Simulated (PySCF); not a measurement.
## How exact exchange moves a shielding

Molecule: `InChI=1S/C3H3NO/c1-3(5)2-4/h1H3`.

Molfile (atoms numbered from 1):
```
C3H3NO
     RDKit          3D

  8  7  0  0  0  0  0  0  0  0999 V2000
   -0.9464    0.0713    0.1410 C   0  0  0  0  0  0  0  0  0  0  0  0
    0.4789    0.4864   -0.0470 C   0  0  0  0  0  0  0  0  0  0  0  0
    0.8834    1.6172   -0.0293 O   0  0  0  0  0  0  0  0  0  0  0  0
    1.4320   -0.6283   -0.2697 C   0  0  0  0  0  0  0  0  0  0  0  0
    2.1801   -1.4945   -0.4444 N   0  0  0  0  0  0  0  0  0  0  0  0
   -1.0304   -0.5825    1.0240 H   0  0  0  0  0  0  0  0  0  0  0  0
   -1.2857   -0.5176   -0.7259 H   0  0  0  0  0  0  0  0  0  0  0  0
   -1.5735    0.9623    0.2677 H   0  0  0  0  0  0  0  0  0  0  0  0
  1  2  1  0
  2  3  2  0
  2  4  1  0
  4  5  3  0
  1  6  1  0
  1  7  1  0
  1  8  1  0
M  END
```

GIAO shieldings (ppm, equivalent atoms averaged) in PySCF 2.14 on the PBE0-D3(BJ)/def2-SVP geometry, basis pcSseg-2, gas phase, non-relativistic:

```tsv
functional	exact exchange (%)	σ(C1)	σ(N5)
BLYP	0	139.2	-45.0
BP86	0	143.2	-41.5
PBE	0	143.4	-42.0
B3LYP	20	144.1	-48.3
mPW1PW91	25	148.6	-46.9
BHandHLYP	50	150.6	-52.1
HF	100	160.2	-56.3
```

(1) Fit each shielding as a line in the percentage of exact exchange.

(2) What does the line predict for PBE0 (25 %), and what does the run give?

Results:

(1) σ(C1) = 142.0 + 0.18 x (rms 1.6 ppm); σ(N5) = -43.6 − 0.14 x (rms 1.5 ppm). The functionals also differ in their semilocal parts, which the line can't hold; Hartree–Fock has no correlation at all.

(2) σ(C1): 146.5 predicted, 149.1 computed; σ(N5): -47.1 predicted, -45.6 computed ppm.

Cost: 8 timed runs behind this (inputs of 8 atoms) needed 13 to 23 s of wall time each (median 17 s), on one thread of Arm Neoverse N1 or Arm Neoverse V1 (where recorded). Among them: HF/pcSseg-2 NMR shielding, 13 s; mPW1PW91/pcSseg-2 NMR shielding, 14 s; PBE0/pcSseg-2 NMR shielding, 15 s; BHandHLYP/pcSseg-2 NMR shielding, 19 s; BLYP/pcSseg-2 NMR shielding, 23 s; BP86/pcSseg-2 NMR shielding, 23 s. This isn't a like-for-like benchmark. Some hosts were shared with other jobs.
